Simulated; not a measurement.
PBE-D3(BJ) against CCSD(T) for hydrogen peroxide, multiplicity 1. Each level is taken at its own relaxed geometries (where no basis is named, def2-TZVP; correlated levels with the program's default frozen cores; DFT functionals carry a dispersion term only where D3 is named; B3LYP without a tag has the VWN-RPA local term).

The structure compared is the lowest at CCSD(T) among those that both levels reach and that pass the checks made (modes over 15 cm⁻¹, clear bonding, no singlet with degenerate open orbitals and, where defined, T1 under 0.022 for singlets or 0.03 for open shells and <S²> within 0.1 of the pure value). Its geometry at CCSD(T):

```xyz
4

O     -0.5060    -0.0052     0.5825
O      0.6969     0.2665    -0.1962
H     -1.1716     0.3799    -0.0066
H      0.9806    -0.6413    -0.3796
```
Charge 0, spin multiplicity 1.

```json
[
 {"quantity": "C2h saddle (mode on H atoms) above the C2 minimum (kcal/mol)", "B3LYP/6-31G*": "0.7", "HF/STO-3G": "-", "HF": "1.1", "PBE-D3(BJ)": "0.9", "MP2/6-31G*": "0.6", "CCSD(T)": "0.9", "PBE-D3(BJ) − CCSD(T)": "+0.1"},
 {"quantity": "mean O–H bond (Å)", "B3LYP/6-31G*": "0.974", "HF/STO-3G": "1.001", "HF": "0.944", "PBE-D3(BJ)": "0.978", "MP2/6-31G*": "0.976", "CCSD(T)": "0.969", "PBE-D3(BJ) − CCSD(T)": "+0.009"},
 {"quantity": "mean O–O bond (Å)", "B3LYP/6-31G*": "1.456", "HF/STO-3G": "1.396", "HF": "1.386", "PBE-D3(BJ)": "1.465", "MP2/6-31G*": "1.469", "CCSD(T)": "1.458", "PBE-D3(BJ) − CCSD(T)": "+0.007"},
 {"quantity": "highest mode (cm⁻¹)", "B3LYP/6-31G*": "3709", "HF/STO-3G": "4147", "HF": "4113", "PBE-D3(BJ)": "3632", "MP2/6-31G*": "3740", "CCSD(T)": "3761", "PBE-D3(BJ) − CCSD(T)": "-129"},
 {"quantity": "harmonic zero-point energy (kcal/mol)", "B3LYP/6-31G*": "16.47", "HF/STO-3G": "19.06", "HF": "18.42", "PBE-D3(BJ)": "16.00", "MP2/6-31G*": "16.48", "CCSD(T)": "16.48", "PBE-D3(BJ) − CCSD(T)": "-0.49"}
]
```

A dash: that level gave no like point that passes the checks.

Energy differences are electronic, without zero-point terms. The ab initio and DFT runs are restricted. Only some starts were tried; other isomers or loose complexes may lie lower. Modes are matched by rank, not by symmetry. 

CCSD(T) is a level with limits of its own, so these are differences from it and not errors. Differences are taken before rounding.
Bonds are judged by distance (1.2 times the sum of covalent radii, 1.32 for bridging hydrogen, 1.5 where pieces are held stiffly; atoms across a flat four-ring of two O, N, S or halogen bridges, and doubly bridged s-block atoms, are not joined).
